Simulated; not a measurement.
The input, for the program:

```yaml
crystal:
  periodic: [false, false, false]
  atoms:
    - {symbol: O, position_ang: [0.000000, 0.000000, 0.000000]}
    - {symbol: O, position_ang: [0.000000, 0.000000, 2.583000]}
basis:
  gaussian: {orbitals: 6-31G}
magnetization: {spin_polarized: true, initial_magnetization: 2}
correlation: {method: ccsdt_q, electrons: outside_noble_gas}
```

```sh
$ dft run in.yaml --threads 1 --pin off --events-out ev --progress --plain --max-ram 2393MiB
```

The program prints:

```
254 factors; integrals over basis functions are off by at most 2.7e-8 eV
mean field evaluation 1: about -4056.4778 eV, gradient 7.3e0 eV
mean field evaluation 2: about -4056.4806 eV, gradient 7.4e0 eV
mean field evaluation 4: about -4056.9528 eV, gradient 8.9e-1 eV
mean field evaluation 8: about -4056.9585 eV, gradient 1.7e-2 eV
mean field evaluation 16: about -4059.3503 eV, gradient 8.7e0 eV
mean field evaluation 32: about -4068.5517 eV, gradient 2.7e-3 eV
mean field evaluation 64: about -4066.8542 eV, gradient 2.2e0 eV
mean field evaluation 96: about -4056.9585 eV, gradient 2.3e-3 eV
mean field evaluation 128: about -4061.7226 eV, gradient 9.1e0 eV
mean field evaluation 160: about -4056.9585 eV, gradient 8.9e-3 eV
...
mean field -4068.57158705 eV, -149.5172480472 hartree, gradient 8.5e-9 eV, S^2 2.991111; 40 other end points of the search recorded, 0 dependent functions left out
determinant -4068.57158705 eV, -149.5172480472 hartree, with singles and doubles -4072.38388802 eV, -149.6573475238 hartree
determinant -4068.55485615 eV, -149.5166331979 hartree, with singles and doubles -4072.46415947 eV, -149.6602974450 hartree
determinant -4068.55465894 eV, -149.5166259506 hartree, with singles and doubles -4072.46783189 eV, -149.6604324042 hartree
determinant -4068.55166086 eV, -149.5165157733 hartree, with singles and doubles -4072.32311282 eV, -149.6551140763 hartree
determinant -4068.52799086 eV, -149.5156459167 hartree, with singles and doubles -4072.39167080 eV, -149.6576335358 hartree
determinant -4068.52349691 eV, -149.5154807671 hartree, with singles and doubles -4072.40677980 eV, -149.6581887811 hartree
determinant -4068.50563358 eV, -149.5148243019 hartree, with singles and doubles -4072.33811220 eV, -149.6556652935 hartree
determinant -4068.49114635 eV, -149.5142919060 hartree, with singles and doubles -4072.46125093 eV, -149.6601905583 hartree
determinant -4068.47888606 eV, -149.5138413486 hartree, with singles and doubles -4072.47239410 eV, -149.6606000622 hartree
determinant -4068.36253486 eV, -149.5095655209 hartree, with singles and doubles -4072.32086527 eV, -149.6550314803 hartree
determinant -4066.49683795 eV, -149.4410024241 hartree, with singles and doubles -4070.48734546 eV, -149.5876508701 hartree
determinant -4066.33132913 eV, -149.4349200872 hartree, with singles and doubles -4070.33806766 eV, -149.5821650122 hartree
determinant -4066.32702723 eV, -149.4347619951 hartree, with singles and doubles -4070.38585884 eV, -149.5839213056 hartree
determinant -4066.30388523 eV, -149.4339115425 hartree, with singles and doubles -4070.36920049 eV, -149.5833091228 hartree
determinant -4066.16085634 eV, -149.4286553275 hartree, with singles and doubles -4070.22658094 eV, -149.5780679508 hartree
determinant -4063.12421048 eV, -149.3170606507 hartree, with singles and doubles -4071.43345779 eV, -149.6224198572 hartree
determinant -4063.03938285 eV, -149.3139432925 hartree, with singles and doubles -4070.25055891 eV, -149.5789491249 hartree
determinant -4062.71692660 eV, -149.3020932440 hartree, with singles and doubles -4069.94412699 eV, -149.5676879597 hartree
determinant -4062.69135114 eV, -149.3011533633 hartree, with singles and doubles -4070.63870190 eV, -149.5932131166 hartree
determinant -4056.95848519 eV, -149.0904744257 hartree, with singles and doubles -4068.79087915 eV, -149.5253068831 hartree
determinant -4068.57158705 eV, -149.5172480472 hartree, with singles and doubles -4072.56508253 eV, -149.6640062993 hartree
determinant -4068.55485615 eV, -149.5166331979 hartree, with singles and doubles -4072.55298812 eV, -149.6635618378 hartree
determinant -4068.55465894 eV, -149.5166259506 hartree, with singles and doubles -4072.54717243 eV, -149.6633481151 hartree
determinant -4068.55166086 eV, -149.5165157733 hartree, with singles and doubles -4072.55071866 eV, -149.6634784368 hartree
determinant -4068.52799086 eV, -149.5156459167 hartree, with singles and doubles -4072.55337132 eV, -149.6635759203 hartree
determinant -4068.52349691 eV, -149.5154807671 hartree, with singles and doubles -4072.55045225 eV, -149.6634686462 hartree
determinant -4068.50563358 eV, -149.5148243019 hartree, with singles and doubles -4072.53100855 eV, -149.6627541034 hartree
determinant -4068.49114635 eV, -149.5142919060 hartree, with singles and doubles -4072.52184025 eV, -149.6624171747 hartree
determinant -4068.47888606 eV, -149.5138413486 hartree, with singles and doubles -4072.50652890 eV, -149.6618544931 hartree
determinant -4068.36253486 eV, -149.5095655209 hartree, with singles and doubles -4072.35039732 eV, -149.6561167632 hartree
2 core orbitals not correlated: weight in the atoms' cores, before any rotation towards them, 1.000 or more for the frozen orbitals, at most 0.000 for the correlated occupied ones
reference -4068.57158705 eV, -149.5172480472 hartree; 7, 5 occupied and 9, 11 virtual orbitals, 254 factors
second order -2.80103043 eV of doubles, -0.00000000 eV of singles
...
cycle 141  -4.29492585 eV  change    9.7e-8 eV  update   3.7e-7
cycle 142  -4.29492574 eV  change    1.1e-7 eV  update   2.7e-7
cycle 143  -4.29492561 eV  change    1.3e-7 eV  update   2.5e-7
cycle 144  -4.29492552 eV  change    9.3e-8 eV  update   1.5e-7
cycle 145  -4.29492534 eV  change    1.8e-7 eV  update   1.5e-7
cycle 146  -4.29492524 eV  change    1.0e-7 eV  update   9.0e-8
cycle 147  -4.29492512 eV  change    1.2e-7 eV  update   1.0e-7
cycle 148  -4.29492500 eV  change    1.2e-7 eV  update   1.2e-7
cycle 149  -4.29492493 eV  change    7.3e-8 eV  update   1.5e-7
cycle 150  -4.29492484 eV  change    8.2e-8 eV  update   1.5e-7
perturbative correction -0.00409963 eV, -0.0001506586 hartree
WARN: these amplitudes may be one of several solutions (largest doubles amplitude 0.94, level shift 0.00 eV)
Total energy: -4072.87061152 eV, -149.6752342826 hartree
```

The determinant's ⟨S²⟩ is 2.99 against 2.00 for a pure state.

Ran on 1 thread of Arm Neoverse V1, shared host: 16 s wall, 0.14 GiB peak host memory.
